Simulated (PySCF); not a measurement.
Isomers of C14H10, mass 178.078 u with the commonest isotopes. Method used: PySCF 2.14.0, PBE0-D3(BJ)/def2-SVP geometry optimisation, gas phase. One conformer each, none proved a minimum here; rigid rotors.

Question: Order these by rotational constant A, smallest first.
A. phenanthrene (`c1ccc2c(c1)ccc1ccccc12`)
B. anthracene (`c1ccc2cc3ccccc3cc2c1`)
C. tolan (`C(#CC1=CC=CC=C1)C1=CC=CC=C1`)

Answer: A (1617 MHz), B (2149 MHz), C (2843 MHz).

Question: Order these by radius of gyration √(Σ m r²/M), largest first.
A. tolan (`c1(ccccc1)C#Cc1ccccc1`)
B. `C1=CC=C2C=C3C=CC=CC3=CC2=C1` (anthracene)
C. `c1ccc2c(c1)ccc1ccccc12` (phenanthrene)

Answer: A (3.525 Å), B (2.755 Å), C (2.625 Å).

Question: Order these by rotational constant C, largest first.
A. `c12ccccc1c1ccccc1cc2` (phenanthrene)
B. anthracene (`c12c(cc3ccccc3c2)cccc1`)
C. tolan, `c1cccc(c1)C#Cc1ccccc1`

Answer: A (412.0 MHz), B (373.8 MHz), C (228.6 MHz).

| SMILES | point group | Ia (u·Å²) | Ib (u·Å²) | Ic (u·Å²) | κ | μa (D) | μb (D) | μc (D) |
| --- | --- | --- | --- | --- | --- | --- | --- | --- |
| c1ccc2cc3ccccc3cc2c1 | D2h | 235.13 | 1116.75 | 1351.87 | -0.91 | 0.00 | 0.00 | 0.00 |
| C(#Cc1ccccc1)c1ccccc1 | D2 | 177.73 | 2036.99 | 2210.44 | -0.99 | 0.00 | 0.00 | 0.00 |
| c1ccc2c(c1)ccc1ccccc12 | C2v | 312.59 | 914.18 | 1226.77 | -0.77 | 0.00 | 0.04 | 0.00 |

Run times: 3 timed runs behind this (PBE0-D3(BJ)/def2-SVP geometry optimisation; inputs of 24 atoms) took 2 to 3.2 min of wall time each, on 2 threads of various Intel Xeon processors. The hosts were shared with other jobs.
